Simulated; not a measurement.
Write a Python script for the program's Python interface that makes harmonic frequencies at the relaxed geometry of C₃H₅N, SMILES C#CCN. Use (for the species named): B3LYP, def2-SVP basis, multiplicity 1.

`c3h5n.xyz`
```text
9

C    -1.08200    0.74450   -1.45610
C    -0.26480    0.45130   -0.71070
C     0.76570    0.04550    0.20240
N     0.33200   -0.84370    1.22280
H    -1.89910    1.08030   -2.15870
H     1.60330   -0.44720   -0.32660
H     1.26280    0.92130    0.71130
H    -0.12830   -1.63550    0.74940
H    -0.50120   -0.36280    1.74920
```

`run_freq.py`
```python
import dft
import numpy as np

BASIS = 'def2-SVP'
XC = 'b3lyp'

mol = dft.Crystal.molecule_from_extxyz('c3h5n.xyz')

setup = mol.calculation().basis(gaussian=BASIS).functional(XC)
symbols = [site.symbol for site in mol.cartesian_sites]
start = np.array([site.position_ang for site in mol.cartesian_sites], dtype=float)
rep = setup.relax(force_tolerance=0.003, max_steps=100).run(threads=1, backend='cpu').report
end = np.array(rep['positions_ang'])

print('bond        before    after (A)')
for i, j in [(0, 1), (0, 4), (1, 2), (2, 3), (2, 5), (2, 6), (3, 7), (3, 8)]:
    d0, d1 = (np.linalg.norm(xyz[i] - xyz[j]) for xyz in (start, end))
    print(f'{symbols[i]}{i}-{symbols[j]}{j}'.ljust(10), f'{d0:8.4f} {d1:8.4f}')
for i, j, k in [(1, 0, 4), (0, 1, 2), (1, 2, 3), (1, 2, 5), (1, 2, 6), (3, 2, 5), (3, 2, 6), (5, 2, 6)]:
    u, v = end[i] - end[j], end[k] - end[j]
    print(f'angle {symbols[i]}{i}-{symbols[j]}{j}-{symbols[k]}{k}: {np.degrees(np.arccos(np.clip(u @ v / np.linalg.norm(u) / np.linalg.norm(v), -1, 1))):.2f} deg')

minimum = dft.Crystal.molecule()
for symbol, xyz in zip(symbols, end):
    minimum = minimum.atom(symbol, xyz.tolist())
vibrating = minimum.calculation().basis(gaussian=BASIS).functional(XC).phonons(temperatures=(200, 600, 100))
vib = vibrating.run(threads=1, backend='cpu').report['vibrations']
sums = vib['harmonic_sums']
modes = [m['omega_inv_cm'] for m in sums['modes_at_gamma'] if m['rigid_motion'] == 'no']
print('frequencies (1/cm):', ' '.join(f'{w:.0f}' for w in modes))
print('imaginary modes:', sum(w < 0 for w in modes), ' zero-point energy:', round(sums['zero_point_energy_ev'], 4), 'eV')
print('T (K)   F_vib (eV)   S_vib (meV/K)   C_vib (meV/K)')
for row in zip(sums['temperatures_k'], sums['vibrational_free_energy_ev'], vib['entropy_ev_per_k'], vib['heat_capacity_ev_per_k']):
    print(f'{row[0]:6.1f} {row[1]:11.4f} {1000 * row[2]:13.4f} {1000 * row[3]:15.4f}')
```

`python run_freq.py` gives:
```text
bond        before    after (A)
C0-C1        1.1443   1.2126
C0-H4        1.1287   1.0737
C1-C2        1.4354   1.4740
C2-N3        1.4213   1.4617
C2-H5        1.1064   1.1041
C2-H6        1.1283   1.1041
N3-H7        1.0310   1.0209
N3-H8        1.0966   1.0209
angle C1-C0-H4: 179.59 deg
angle C0-C1-C2: 177.79 deg
angle C1-C2-N3: 115.93 deg
angle C1-C2-H5: 108.86 deg
angle C1-C2-H6: 108.86 deg
angle N3-C2-H5: 108.63 deg
angle N3-C2-H6: 108.63 deg
angle H5-C2-H6: 105.42 deg
frequencies (1/cm): 213 265 385 549 689 710 854 888 955 1105 1174 1353 1372 1441 1644 2213 3029 3069 3469 3488 3561
imaginary modes: 0  zero-point energy: 2.0101 eV
T (K)   F_vib (eV)   S_vib (meV/K)   C_vib (meV/K)
 200.0      2.0014        0.1403          0.2600
 300.0      1.9805        0.2813          0.4482
 400.0      1.9447        0.4348          0.6232
 500.0      1.8935        0.5903          0.7712
 600.0      1.8268        0.7420          0.8934
```

Reading the output:
- The frequencies are harmonic and unscaled, in a modest basis. The result belongs to the one conformer reached from this start, and soft torsions count as harmonic oscillators.
- b3lyp holds the VWN-RPA fit, as in Gaussian; the form of ORCA and Turbomole is b3lyp5.
- Finished in 69 s on 1 thread of AMD EPYC 9R45 96-Core Processor (Zen 5), on a shared host, peak memory 0.24 GiB.

(Lines on the test bed's own set-up are left out of the output.)
